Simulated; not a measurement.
Input for the program: R-B3LYP/def2-TZVPPD on CH3F (SMILES CF) with ghost functions, monomers drawn apart or pushed together. Files ending in .json are basis or fitting sets from the Basis Set Exchange.

Input:
```yaml
crystal:
  periodic: [false, false, false]
  atoms:
    - {symbol: C, position_ang: [-0.65700631, -0.54144112, 5.06643365]}
    - {symbol: F, position_ang: [-0.11760726, 0.63873812, 4.53430560]}
    - {symbol: H, position_ang: [0.05939144, -0.95078239, 5.77714260]}
    - {symbol: H, position_ang: [-1.59399140, -0.29232124, 5.56234316]}
    - {symbol: H, position_ang: [-0.82883126, -1.23943680, 4.24790526]}
basis:
  gaussian:
    orbitals: def2-TZVPPD.json
    ghost_atoms:
      - {symbol: Cl, position_ang: [0.16520819, 0.05211868, -0.13614396]}
      - {symbol: H, position_ang: [0.21537761, 0.50856112, 1.07035412]}
hamiltonian:
  xc: {name: B3LYP}
scf: {lower_state_search: off}
```

Task: Give the final energy of this run.

Result: -139.8098 hartree.
